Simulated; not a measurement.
Reactions of C2H5NOS (`SC1NCO1`).

Program: an electronic-structure code. Geometries: PBE0-D4/def2-TZVP. ΔE: electronic, gas phase. CCSD(T)/CBS is the MP2 limit (def2-TZVPP, def2-QZVPP) plus CCSD(T) − MP2 in def2-TZVPP, frozen cores. This one scheme is used for every species, atoms too. DFT in def2-TZVPP. Open shells (•) are unrestricted, without spin–orbit coupling. Spin–orbit coupling would lower the free atoms: a little for C, O, S. One conformer a species, not always the lowest.

```tsv
reaction	CCSD(T)/CBS(def2) (kJ/mol)
`SC1NCO1` → 2 C• + 5 H• + N• + O• + S•	3673
`SC1NCO1` + H–F → `FC1NCO1` + H₂S	-9
`SC1NCO1` → `NC(S)C=O`	-93
`SC1NCO1` → `N=C(S)CO`	?
`SC1NCO1` → `OC1NCS1`	?
`SC1NCO1` → `N=C(O)CS`	?
`SC1NCO1` → `N=CSCO`	-80
`SC1NCO1` → `NCC(O)=S`	-130
`SC1NCO1` + H₂ → `C1NCO1` + H₂S	-48
```

Question: Fill in the missing values. (Estimate.)

Answer: The calculation gave: `SC1NCO1` → `N=C(S)CO`: -95.7 kJ/mol; `SC1NCO1` → `OC1NCS1`: -45.0 kJ/mol; `SC1NCO1` → `N=C(O)CS`: -147.1 kJ/mol.

Largest T1 diagnostic: 0.016, for `NCC(O)=S`.

Wall times of runs on species here: CCSD(T)/def2-TZVPP single point (12 runs), 0.1 s to 2.9 min each. They ran on 2 to 4 threads of various AMD EPYC and Arm Neoverse processors (where recorded). Some shared hosts; development build.
